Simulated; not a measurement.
Input file:

```yaml
crystal:
  periodic: [false, false, false]
  atoms:
    - {symbol: B, position_ang: [0.000000, 0.000000, 0.000000]}
    - {symbol: H, position_ang: [0.530797, 1.039994, 1.037636]}
    - {symbol: H, position_ang: [-0.543139, -1.033848, 1.037390]}
    - {symbol: H, position_ang: [-0.528399, 1.035067, -1.043767]}
    - {symbol: H, position_ang: [0.540741, -1.041213, -1.031259]}
basis:
  gaussian: {orbitals: 6-31G, point_charges: [{charge: -1.00, position_ang: [3.583, 0.254, 0.107]}]}
magnetization: {spin_polarized: false, initial_magnetization: 1}
correlation: {method: fic_mrcisd_q_relaxed, electrons: outside_noble_gas, active_space: {window: {electrons: 1, orbitals: 5}}}
```

```sh
$ dft run in.yaml --threads 1 --pin off --events-out ev --progress --plain --max-ram 2393MiB
```

The program prints:

```
254 factors; integrals over basis functions are off by at most 2.7e-4 eV
mean field evaluation 1: about -727.1489 eV, gradient 8.6e0 eV
mean field evaluation 2: about -727.1463 eV, gradient 8.5e0 eV
mean field evaluation 4: about -727.6366 eV, gradient 8.3e-1 eV
mean field evaluation 8: about -727.6421 eV, gradient 6.4e-3 eV
mean field evaluation 16: about -727.6363 eV, gradient 6.0e-1 eV
mean field -727.64214279 eV, -26.7403555340 hartree, gradient 2.3e-6 eV, S^2 0.750000; 2 other end points of the search recorded, 0 dependent functions left out
reference -727.64214279 eV, -26.7403555340 hartree; 5, 4 occupied and 12, 13 virtual orbitals, 254 factors
state -727.64214279 eV, -26.7403555340 hartree
contracted CI cycle   1: correlation 0.00000000 eV, 0.0000000000 hartree, residual 1.08e1 eV
contracted CI cycle   2: correlation -2.79624495 eV, -0.1027601067 hartree, residual 2.69e0 eV
contracted CI cycle   3: correlation -3.02902171 eV, -0.1113144947 hartree, residual 8.99e-1 eV
contracted CI cycle   4: correlation -3.05350239 eV, -0.1122141430 hartree, residual 2.79e-1 eV
contracted CI cycle   5: correlation -3.05695560 eV, -0.1123410464 hartree, residual 1.28e-1 eV
contracted CI cycle   6: correlation -3.05756572 eV, -0.1123634679 hartree, residual 5.05e-2 eV
contracted CI cycle   7: correlation -3.05766041 eV, -0.1123669474 hartree, residual 1.64e-2 eV
contracted CI cycle   8: correlation -3.05766873 eV, -0.1123672532 hartree, residual 5.58e-3 eV
contracted CI cycle   9: correlation -3.05766995 eV, -0.1123672982 hartree, residual 2.44e-3 eV
contracted CI cycle  10: correlation -3.05767025 eV, -0.1123673090 hartree, residual 1.30e-3 eV
state -727.64214279 eV, -26.7403555340 hartree; corrected -731.03166306 eV, -26.8649181065 hartree
WARN: 4 active orbitals are nearly empty or full. The corrections depend on them more than the energy does, and are more stable in an active space without them
Total energy: -731.03166306 eV, -26.8649181065 hartree
```

Natural occupations: 1.0000 0.0000 0.0000 0.0000 0.0000.

Ran on 1 thread of Intel Xeon, shared host: 2.1 s wall, 0.13 GiB peak host memory.
